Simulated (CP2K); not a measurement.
# C2H7Si (SMILES C[SiH]C) at UBLYP-D3(BJ)/DZVP-MOLOPT-SR-GTH (core potential)

What is the vertical ionisation energy of C2H7Si at UBLYP-D3(BJ)/DZVP-MOLOPT-SR-GTH (core potential)? 

The calculation is run with CP2K 2026.2.

2 further runs of the same task are left out: 2 set aside as unsound or not needed.

## 1. The system as given

C2H7Si has 10 atoms, charge 0, and is taken as a doublet. As SMILES, `C[SiH]C`. The coordinates come from a PBE0-D4/def2-TZVP relaxation.

Bond lengths: C1–Si2 1.877 Å, Si2–C3 1.877 Å, C1–H4 1.095 Å, C1–H5 1.092 Å, C1–H6 1.092 Å, Si2–H7 1.495 Å, C3–H8 1.092 Å, C3–H9 1.092 Å, C3–H10 1.095 Å. Some angles: C1–Si2–C3 111.8°, C1–Si2–H7 110.2°, C3–Si2–H7 110.2°, Si2–C1–H4 110.5°, Si2–C1–H5 111.1°, Si2–C1–H6 111.0°, Si2–C3–H8 111.0°, Si2–C3–H9 111.1°, Si2–C3–H10 110.5°, H4–C1–H5 108.0°.

## 2. A single-point energy at UBLYP-D3(BJ)/DZVP-MOLOPT-SR-GTH (core potential)

Contents of gas.inp:

```
&FORCE_EVAL
  METHOD QS
  &DFT
    BASIS_SET_FILE_NAME BASIS_MOLOPT
    POTENTIAL_FILE_NAME GTH_POTENTIALS
    MULTIPLICITY 2
    SPIN_POLARIZED T
    &QS
      METHOD GPW
      EPS_DEFAULT 1.0E-10
    &END
    &MGRID
      CUTOFF 400
      REL_CUTOFF 50
      NGRIDS 4
    &END
    &POISSON
      PERIODIC NONE
      POISSON_SOLVER MULTIPOLE
    &END
    &SCF
      SCF_GUESS ATOMIC
      EPS_SCF 1.0E-06
      MAX_SCF 50
      &OT
        MINIMIZER DIIS
        PRECONDITIONER FULL_ALL
      &END
      &OUTER_SCF
        EPS_SCF 1.0E-06
        MAX_SCF 8
      &END
    &END
    &XC
      &XC_FUNCTIONAL BLYP
      &END
      &VDW_POTENTIAL
        POTENTIAL_TYPE PAIR_POTENTIAL
        &PAIR_POTENTIAL
          TYPE DFTD3(BJ)
          PARAMETER_FILE_NAME dftd3.dat
          REFERENCE_FUNCTIONAL BLYP
          R_CUTOFF 15
        &END
      &END
    &END
    &PRINT
      &MOMENTS
        PERIODIC F
        REFERENCE COM
        MAX_MOMENT 1
      &END
      &MO_CUBES
        NLUMO 1
        NHOMO -1
        WRITE_CUBE F
      &END
      &HIRSHFELD OFF
      &END
    &END
  &END
  &SUBSYS
    &CELL
      ABC 10.6 10.4 10.4
      PERIODIC NONE
    &END
    &COORD
      UNIT bohr
      C     -2.0131252     1.3776103    -1.6557780
      Si     1.0950963     1.2782108     0.0496998
      C      1.4078460    -1.6314006     2.0537544
      H     -2.2179716    -0.2715536    -2.8893912
      H     -2.1644923     3.0713719    -2.8241957
      H     -3.5887789     1.3755316    -0.3220093
      H      3.2259515     1.4210740    -1.7993972
      H     -0.0822031    -1.7102021     3.4804976
      H      3.2278412    -1.6716517     3.0246956
      H      1.2666834    -3.3353666     0.8874154
    &END
    &TOPOLOGY
      &CENTER_COORDINATES
      &END
    &END
    &KIND C
      BASIS_SET DZVP-MOLOPT-SR-GTH-q4
      POTENTIAL GTH-BLYP-q4
    &END
    &KIND Si
      BASIS_SET DZVP-MOLOPT-SR-GTH-q4
      POTENTIAL GTH-BLYP-q4
    &END
    &KIND H
      BASIS_SET DZVP-MOLOPT-SR-GTH-q1
      POTENTIAL GTH-BLYP-q1
    &END
  &END
&END

&GLOBAL
  PROJECT_NAME gas
  RUN_TYPE ENERGY
  PRINT_LEVEL MEDIUM
&END
```

On the command line:

```sh
$ OMP_NUM_THREADS=1 cp2k.psmp -i gas.inp -o gas.out
```

The program printed:

```text
CP2K| version string:                                       CP2K version 2026.2
[...]
 GLOBAL| Method name                                                        CP2K
[...]
 GLOBAL| Run type                                                         ENERGY
[...]
 DFT| Spin unrestricted (spin-polarized) Kohn-Sham calculation               UKS
 DFT| Multiplicity                                                             2
[...]
 DFT| Charge                                                                   0
[...]
 FUNCTIONAL| BECKE88:
 FUNCTIONAL| LYP:
[...]
 QS| Method:                                                                 GPW
[...]
 QS| Density cutoff [a.u.]:                                                200.0
[...]
 QS| Relative density cutoff [a.u.]:                                        25.0
[...]
                             - Atoms:                                         10
[...]
                             - Spherical basis functions:                     74
[...]
 Number of electrons:                                                         10
[...]
     1 OT DIIS     0.15E+00    1.6     0.09397284       -17.5028248957 -1.75E+01
[...]
    23 OT DIIS     0.15E+00    1.8     0.00000098       -19.3510355025 -4.14E-10
  *** SCF run converged in    23 steps ***
[...]
  Overlap energy of the core charge distribution:               0.00000169128494
  Self energy of the core charge distribution:                -46.83328825570147
  Core Hamiltonian energy:                                     14.17508543646971
  Hartree energy:                                              20.45090978056911
  Exchange-correlation energy:                                 -7.12947087248021
  Dispersion energy:                                           -0.01427328264957
  Total energy:                                               -19.35103550250748
[...]
                     Mulliken Population Analysis
 #  Atom  Element  Kind  Atomic population (alpha,beta) Net charge  Spin moment
       1     C        1         2.196521     2.170827    -0.367348     0.025694
       2     Si       2         2.291176     1.409223     0.299601     0.881953
       3     C        1         2.196372     2.170592    -0.366964     0.025779
       4     H        3         0.474920     0.453239     0.071841     0.021682
       5     H        3         0.465913     0.467034     0.067053    -0.001121
       6     H        3         0.465609     0.466323     0.068068    -0.000713
       7     H        3         0.503208     0.476317     0.020476     0.026891
       8     H        3         0.465601     0.466316     0.068083    -0.000715
       9     H        3         0.465958     0.467085     0.066957    -0.001128
      10     H        3         0.474722     0.453045     0.072233     0.021677
 # Total charge and spin       10.000000     9.000000     0.000000     1.000000
[...]
  Dipole moment [Debye]
    X= -0.4864417E+00 Y= -0.3990380E+00 Z=  0.1321909E+00  Total=      0.6429084
[...]
 HOMO - LUMO gap [eV] :    5.056730
 ENERGY| Total FORCE_EVAL ( QS ) energy [hartree]            -19.351035502507475
[...]
```

Run time: 42 s. Hardware: 1 thread of Arm Neoverse V2, shared host; peak memory 1.1 GiB.

## 3. The singlet cation at the same level

Contents of run.inp:

```
&FORCE_EVAL
   METHOD QUICKSTEP
   &DFT
      BASIS_SET_FILE_NAME BASIS_MOLOPT
      POTENTIAL_FILE_NAME GTH_POTENTIALS
      CHARGE 1
      MULTIPLICITY 1
      ! Quickstep
      &QS
         METHOD GPW
         EPS_DEFAULT 1.0E-10
      &END QS
      ! real-space grids
      &MGRID
         CUTOFF 400
         REL_CUTOFF 50
         NGRIDS 4
      &END MGRID
      ! no periodic images
      &POISSON
         PERIODIC NONE
         POISSON_SOLVER MULTIPOLE
      &END POISSON
      &SCF
         SCF_GUESS ATOMIC
         EPS_SCF 1.0E-06
         MAX_SCF 150
         ADDED_MOS 3
         &DIAGONALIZATION
            ALGORITHM STANDARD
         &END DIAGONALIZATION
         &MIXING
            METHOD BROYDEN_MIXING
            ALPHA 0.3
            NBUFFER 8
         &END MIXING
      &END SCF
      ! functional
      &XC
         &XC_FUNCTIONAL BLYP
         &END XC_FUNCTIONAL
         &VDW_POTENTIAL
            POTENTIAL_TYPE PAIR_POTENTIAL
            &PAIR_POTENTIAL
               TYPE DFTD3(BJ)
               PARAMETER_FILE_NAME dftd3.dat
               REFERENCE_FUNCTIONAL BLYP
               R_CUTOFF 15
            &END PAIR_POTENTIAL
         &END VDW_POTENTIAL
      &END XC
      ! extra output
      &PRINT
         &MOMENTS
            PERIODIC F
            REFERENCE COM
            MAX_MOMENT 1
         &END MOMENTS
         &MO ON
            ENERGIES T
            OCCUPATION_NUMBERS T
            NDIGITS 6
            &EACH
               QS_SCF 0
            &END EACH
            ADD_LAST NUMERIC
         &END MO
         &HIRSHFELD OFF
         &END HIRSHFELD
      &END PRINT
   &END DFT
   &SUBSYS
      &CELL
         ABC [angstrom] 10.6 10.4 10.4
         PERIODIC NONE
      &END CELL
      &COORD
         C     -1.065300     0.729000    -0.876200
         Si     0.579500     0.676400     0.026300
         C      0.745000    -0.863300     1.086800
         H     -1.173700    -0.143700    -1.529000
         H     -1.145400     1.625300    -1.494500
         H     -1.899100     0.727900    -0.170400
         H      1.707100     0.752000    -0.952200
         H     -0.043500    -0.905000     1.841800
         H      1.708100    -0.884600     1.600600
         H      0.670300    -1.765000     0.469600
      &END COORD
      &TOPOLOGY
         &CENTER_COORDINATES
         &END CENTER_COORDINATES
      &END TOPOLOGY
      &KIND C
         BASIS_SET DZVP-MOLOPT-SR-GTH-q4
         POTENTIAL GTH-BLYP-q4
      &END KIND
      &KIND Si
         BASIS_SET DZVP-MOLOPT-SR-GTH-q4
         POTENTIAL GTH-BLYP-q4
      &END KIND
      &KIND H
         BASIS_SET DZVP-MOLOPT-SR-GTH-q1
         POTENTIAL GTH-BLYP-q1
      &END KIND
   &END SUBSYS
&END FORCE_EVAL

&GLOBAL
   PROJECT run
   RUN_TYPE ENERGY
   PRINT_LEVEL MEDIUM
&END GLOBAL
```

On the command line:

```sh
$ OMP_NUM_THREADS=1 cp2k.psmp run.inp > run.out
```

The program printed (excerpt; [...] marks lines left out):

```text
CP2K| version string:                                       CP2K version 2026.2
[...]
 GLOBAL| Method name                                                        CP2K
[...]
 GLOBAL| Run type                                                         ENERGY
[...]
 DFT| Spin restricted Kohn-Sham (RKS) calculation                            RKS
 DFT| Multiplicity                                                             1
[...]
 DFT| Charge                                                                   1
[...]
 FUNCTIONAL| BECKE88:
 FUNCTIONAL| LYP:
[...]
 QS| Method:                                                                 GPW
[...]
 QS| Density cutoff [a.u.]:                                                200.0
[...]
 QS| Relative density cutoff [a.u.]:                                        25.0
[...]
                             - Atoms:                                         10
[...]
                             - Spherical basis functions:                     74
[...]
 Number of electrons:                                                         18
[...]
     1 NoMix/Diag. 0.30E+00    0.8     1.04673203       -17.7695404273 -1.78E+01
[...]
    19 Broy./Diag. 0.30E+00    1.1     0.00000053       -19.0790851198  1.84E-06
  *** SCF run converged in    19 steps ***
[...]
  Overlap energy of the core charge distribution:               0.00000169128473
  Self energy of the core charge distribution:                -46.83328825570147
  Core Hamiltonian energy:                                     13.76297235128890
  Hartree energy:                                              20.82430596623475
  Exchange-correlation energy:                                 -6.81880359030990
  Dispersion energy:                                           -0.01427328260860
  Total energy:                                               -19.07908511981159
[...]
                     Mulliken Population Analysis
 #  Atom  Element  Kind  Atomic population                           Net charge
       1     C        1          4.263895                             -0.263895
       2     Si       2          3.179501                              0.820499
       3     C        1          4.263867                             -0.263867
[...]
  Dipole moment [Debye]
    X=  0.3733030E+00 Y=  0.8869393E+00 Z=  0.3738802E+00  Total=      1.0323773
 ENERGY| Total FORCE_EVAL ( QS ) energy [hartree]            -19.079085119811591
[...]
```

Run time: 21 s. Hardware: 1 thread of Arm Neoverse V2, shared host; peak memory 1.5 GiB.

## 4. Summary of results

At UBLYP-D3(BJ)/DZVP-MOLOPT-SR-GTH (core potential):

| quantity | value |
| --- | --- |
| doublet C2H7Si: total energy | -19.35104 Eh |
| doublet C2H7Si: dipole moment | 0.64 D |
| doublet C2H7Si: HOMO energy (highest over α and β) | -4.06 eV |
| doublet C2H7Si: LUMO energy (lowest over α and β) | -2.16 eV |
| doublet C2H7Si: dispersion energy | -37.47 kJ/mol |
| doublet C2H7Si: ⟨S²⟩ | 0.752 |
| singlet cation: total energy | -19.07909 Eh |
| singlet cation: HOMO energy | -13.59 eV |
| singlet cation: LUMO energy | -10.42 eV |
| singlet cation: HOMO–LUMO gap | 3.17 eV |
| singlet cation: dispersion energy | -37.47 kJ/mol |
| vertical ionisation energy (to the singlet cation) | 7.400 eV |

What this shows: The vertical ionisation energy comes to 7.40 eV (714 kJ/mol). Only the singlet of the ionised species was computed; a triplet could lie lower.
